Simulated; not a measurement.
**Smallest direct gap on the k points sampled of rock-salt SrS at several levels of theory**

No measured value is used here.

```csv
level (code),value (eV),cell (Å³/atom)
LDA+SOC,2.66,26.87
BLYP,3.02,26.87
PBE+SOC,2.87,26.87
PBEsol+SOC,2.74,26.87
RPBE,3.05,26.87
r²SCAN+SOC,3.30,26.87
HSE06+SOC,3.89,26.87
r²SCAN0,4.90,26.87
Hartree–Fock,10.43,29.98
```

At these levels the smallest gap is indirect and lower: LDA+SOC 2.20, BLYP 2.56, PBE+SOC 2.41, PBEsol+SOC 2.28, RPBE 2.59, r²SCAN+SOC 2.83, HSE06+SOC 3.38, r²SCAN0 4.36, Hartree–Fock 9.76 eV. Computed values are for a static lattice. Spin–orbit coupling is included only where a level's name says +SOC; with heavier elements it mostly lowers gaps and can invert bands.  Values are at a fixed cell, not relaxed at this level and not confirmed as the measured one; Hartree–Fock at the level's own equilibrium cell. Cutoffs and k meshes differ between the levels. The program's density-functional and Hartree–Fock values are scalar-relativistic unless marked +SOC, with PAW data made under PBE.

The program is a first-principles code.
